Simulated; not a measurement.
**A barrier at the coupled-cluster level**

Start structure (CH6N2O2, singlet), relaxed at PBE0-D4/def2-TZVP:

```csv
atom,x (Å),y (Å),z (Å)
H1,-1.1565,0.1298,-0.8543
O2,-1.0324,-0.6517,-0.2549
C3,0.1249,-0.4968,0.3748
N4,0.3534,-1.5137,1.2545
N5,0.8683,0.5259,0.1620
H6,0.0278,1.5036,-1.0719
O7,-0.7685,1.5921,-1.6573
H8,1.2931,-1.6512,1.5780
H9,-0.2020,-2.3426,1.1308
H10,1.7174,0.5183,0.7113
H11,-1.2254,2.3864,-1.3729
```

The step: CH₄N₂O ([NH][C]([NH2])[OH]) + H₂O → CH₄N₂O ([NH2][C]([NH2])[O]) + H₂O; bonds formed: H1–O7, N5–H6; bonds broken: H1–O2, H6–O7. Basis: def2-TZVPP and def2-QZVPP; cores frozen in the correlated methods. Extrapolation: Hartree–Fock as exp(−7.88 √X), correlation as X^−2.97. Energies below are by CCSD(T) at an estimated basis limit (MP2 extrapolated from triple and quadruple zeta, plus CCSD(T) − MP2 in triple zeta).

What are the electronic barrier and the energy of the step, from the start structure to the end structure? (An estimate is asked for; the value comes from the calculation.)

Computed: Barrier 10.79 kcal/mol; step energy -12.16 kcal/mol (downhill); reverse barrier, their difference, 22.95 kcal/mol. Barrier and step energy count from the start structure, the reverse barrier from the end structure.

The saddle point: One imaginary mode of 1415i cm⁻¹.
```tsv
pair	start (Å)	saddle (Å)	end (Å)
H1–O7	1.71	1.28	0.98
N5–H6	1.78	1.29	1.01
H1–O2	0.99	1.16	1.82
H6–O7	0.99	1.20	2.01
```

Zero-point energy (harmonic, PBE0-D4): ZPE is 56.15 kcal/mol at the start and 52.48 kcal/mol at the saddle, so the barrier goes from 10.79 to 7.12 kcal/mol.

No T1 diagnostic of these runs exceeds 0.014.

Labels in which every atom is bracketed show which atoms are joined, not bond orders.

For scale, one of the runs: CCSD(T)/def2-TZVPP, 239 basis functions (an equivalent command: `dft run in.yaml --threads 4`). Hardware: 4 CPU threads, shared host. Wall time 2.6 min; peak host memory 5 GiB.
